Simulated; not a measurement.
We consider SnS (Pnma, No. 62), described by r²SCAN (plane waves, PAW).

Numerical settings: plane-wave cutoff 560 eV, 8×8×4 k mesh (along the axes of the cell as run), Fermi–Dirac smearing 0.01 eV, scalar-relativistic PAW data made under PBE.

Computed at the level's own relaxed cell.

Q: What does this level give for the smallest direct gap on the k points sampled, volume per atom and bulk modulus B0?

A: 
- smallest direct gap on the k points sampled = 1.52 eV
- volume per atom = 25.54 Å³/atom
- bulk modulus B0 = 22.5 GPa

Note: the relaxation could not lower the start's symmetry, so the cell can be a saddle point above a distorted one; the volume lies 5 % above that of the published cell; the bulk modulus comes from volumes at which shape and atoms were relaxed.

Spin–orbit coupling is not included.

The computed numbers hold no vibrational or temperature effects.

It cost about 60 core-minutes (a rough figure) of CPU time.
